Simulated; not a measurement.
The input, for the program:

```yaml
crystal:
  periodic: [false, false, false]
  atoms:
    - {symbol: Sn, position_ang: [0.000000, 0.000000, 0.000000]}
    - {symbol: H, position_ang: [0.000000, 0.000000, -1.715031]}
    - {symbol: H, position_ang: [0.000000, 0.000000, 1.715031]}
basis:
  gaussian: {orbitals: def2-SVP}
magnetization: {spin_polarized: false, initial_magnetization: 2}
correlation: {method: sc_nevpt2, electrons: all, active_space: {window: {electrons: 4, orbitals: 4}, states: [{multiplicity: 3, irrep: 12, weights: [1]}]}}
scf: {lower_state_search: off}
```

```sh
$ dft run in.yaml --threads 1 --pin off --events-out ev --progress --plain --max-ram 2393MiB
```

Task: How does this run end?

Result: Stopped by an error. The input was made wrong on purpose (irrep not in the group), so the run isn't a sound calculation of what was asked.
```
these checks for a lower state are left out or cut short: stability, starts, cluster_reference, orbital_swaps, neighbouring_geometries, increment
759 factors; integrals over basis functions are off by at most 1.7e-7 eV
mean field evaluation 1: about -5833.5110 eV, gradient 7.2e0 eV
mean field evaluation 2: about -5833.5139 eV, gradient 7.3e0 eV
mean field evaluation 4: about -5833.9060 eV, gradient 7.1e-1 eV
mean field evaluation 8: about -5833.9081 eV, gradient 1.4e-4 eV
mean field -5833.90809503 eV, -214.3921681276 hartree, gradient 2.6e-6 eV, S^2 2.000000; 0 other end points of the search recorded, 0 dependent functions left out
reference -5833.90809503 eV, -214.3921681276 hartree; 13, 11 occupied and 23, 25 virtual orbitals, 759 factors
Error: the irrep 12 is not accepted for these orbitals, which take Ag, B3u, B2u, B1g, B1u, B2g, B3g, Au, or 1 to 8
```

Run time: the run behind this (3 atoms in its input) lasted 0.39 s of wall time on one thread of Arm Neoverse V2. The host was shared with other jobs. The program was a development build.
